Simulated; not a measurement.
Born–Oppenheimer molecular dynamics of ClH4NSi (7 atoms, charge 0, multiplicity 1). It starts at the highest image of a converged band, a first-order saddle point between two minima.

Theory: RKS LDA/def2-SVP.

| Property | Result |
| --- | --- |
| ensemble | NVE (velocity Verlet) |
| time step | 0.5 fs |
| steps asked | 200 |
| starting velocities drawn for | 100 K |
| seed | 8559 |

First frame:

```xyz
7
Properties=species:S:1:pos:R:3
Si -0.430 0.125 0.472
H 1.076 0.113 1.244
Cl 2.247 -0.225 0.304
N -0.929 1.429 -0.504
H -1.207 1.347 -1.488
H -0.863 2.402 -0.190
H -0.726 -1.062 -0.426
```

(1) What does the run give?

(2) What happens to the structure?

(3) How do temperature and energy run in time?

Results:

(1) All steps were run.

- steps done: 200
- time covered: 100 fs
- mean temperature over the second half: 1698 K
- spread of the potential energy over the second half: 63.1 meV per atom
- mean potential energy of the second half above the start: -147.6 meV per atom

The conserved energy stayed within 0.22 meV per atom of its start (net change 0.064 meV per atom), so the integration is sound. The kinetic energy rose, since the run started high on the potential surface and went downhill. A run of 0.1 ps of so small a system gives no equilibrium averages. The orbitals stay closed-shell, which can raise the energy where a bond breaks towards radicals; this wasn't checked here.

(2) Between its relaxed ends the band would form H2–Cl3 and break Si1–H2, Si1–Cl3. These pairs go: H2–Cl3 1.54 → 2.17 Å, Si1–H2 1.69 → 1.42 Å, Si1–Cl3 2.71 → 2.07 Å. In the last frame they stand as before the step (other bonds may differ from the relaxed reactants and products). It ends as one piece, ClH4NSi. Pairs count as bonded within 1.25 times the sum of covalent radii (0.12 Å more for H–H). The details hang on the random start.

(3) 
```csv
time (fs),T (K),potential energy less start (eV),conserved less start (meV/atom)
0,100,0.000,0.00
3,69,0.020,0.02
6,49,0.033,0.02
9,51,0.032,0.01
12,32,0.044,0.03
15,43,0.037,0.01
18,44,0.037,0.02
21,51,0.032,0.03
24,78,0.014,0.01
27,57,0.028,0.02
30,52,0.031,0.02
33,64,0.023,0.01
36,52,0.031,0.02
39,61,0.025,0.02
42,64,0.023,0.02
45,83,0.011,0.02
48,128,-0.018,0.02
51,177,-0.050,0.04
54,344,-0.158,0.04
57,676,-0.372,0.06
60,1288,-0.767,0.05
63,2130,-1.313,-0.10
66,2626,-1.633,-0.15
69,2614,-1.625,-0.12
72,2332,-1.443,-0.08
75,1974,-1.212,-0.05
78,1693,-1.029,-0.03
81,1783,-1.088,-0.02
84,2148,-1.325,-0.21
87,2008,-1.234,-0.12
90,1759,-1.072,-0.05
93,1780,-1.087,-0.11
96,1784,-1.089,-0.15
99,1603,-0.971,0.07
```

Time of the run: 5.1 min on 1 thread of Arm Neoverse N1 (shared host), peak memory 0.11 GiB.
